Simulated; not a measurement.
The first iterations of a band of C$_{2}$H$_{6}$FNOS (12 atoms, charge 0, multiplicity 1).

The calculation used RKS LDA/6-31G.

- movable images: 9
- climbing image: yes
- spring: 5.0 eV/Å²
- optimiser: quadratic models (default)
- start path: IDPP
- force threshold: 0.05 eV/Å
- iteration limit: 33
- end points: relaxed

Initial state:

```xyz
12
Properties=species:S:1:pos:R:3
N -1.455 -0.443 0.894
C -0.463 0.278 0.267
O -1.003 0.896 -0.850
F 0.079 1.365 1.131
C 0.775 -0.539 -0.029
S 2.025 0.590 -0.868
H -2.399 -0.066 0.837
H -1.216 -1.020 1.695
H -0.265 1.416 -1.279
H 1.223 -0.921 0.903
H 0.520 -1.372 -0.702
H 2.257 -0.240 -1.963
```

Final state:

```xyz
12
Properties=species:S:1:pos:R:3
N -1.456 -0.443 0.892
C -0.463 0.277 0.267
O -1.001 0.898 -0.850
F 0.079 1.365 1.132
C 0.775 -0.539 -0.028
S 2.027 0.588 -0.868
H -1.218 -1.024 1.691
H -2.401 -0.066 0.838
H -0.261 1.418 -1.277
H 1.222 -0.918 0.905
H 0.521 -1.374 -0.699
H 2.253 -0.237 -1.968
```

| iteration | highest image above the first end (eV) | largest band force component (eV/Å) |
| --- | --- | --- |
| 1 | 0.463 | 2.073 |
| 2 | 0.272 | 0.985 |

Q: Does the band converge within its limit, and where does its top end?

A: It converged. It ended after 7 iterations with the highest image 0.174 eV above the first end. A vibrational analysis at the climbing image gives one clearly imaginary mode, 130i cm⁻¹: a first-order saddle point. Limits of this set-up: no polarisation functions.

Run time: 3.2 min on 1 thread of Arm Neoverse V2, with other jobs on the host, peak memory 0.13 GiB.
